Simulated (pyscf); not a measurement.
Optimised with ωB97X-D3(BJ)/def2-SVP in PySCF.

**Question.** For the elementary gas-phase step CH₃• (SMILES [CH3]) + O=O (SMILES O=O) [triplet] + H₂O (SMILES O) -> H₃C–OH (SMILES CO) + •O–OH (SMILES [O]O) (doublet surface; H–O broken, C–O, H–O formed), what barrier and reaction energy does ωB97M-D3(BJ)/def2-TZVP give, measured from the separated reactants?

**Answer.** ΔE‡ = 24.5 kcal/mol, ΔE = -28.4 kcal/mol. Zero-point energy shifts the barrier by +5.8 kcal/mol. Water passes its OH to the methyl carbon and its other H to O₂ in one step, with an imaginary mode of 865i cm⁻¹. On the product side the descent ends in a bound adduct (not fully relaxed), 10.0 kcal/mol under the separated species and 64.6 kcal/mol under the saddle at ωB97X-D3(BJ)/def2-TZVP. At ωB97X-D3(BJ) the barrier from the zero used here is 26.9 kcal/mol. The zero is three separate species: on the doublet surface CH₃• and O₂ readily combine to the much more stable CH₃OO•, and from CH₃OO• + H₂O the same saddle lies far higher. One saddle was located; it need not be the lowest between these sides. An unrestricted DFT solution here is markedly spin-contaminated.
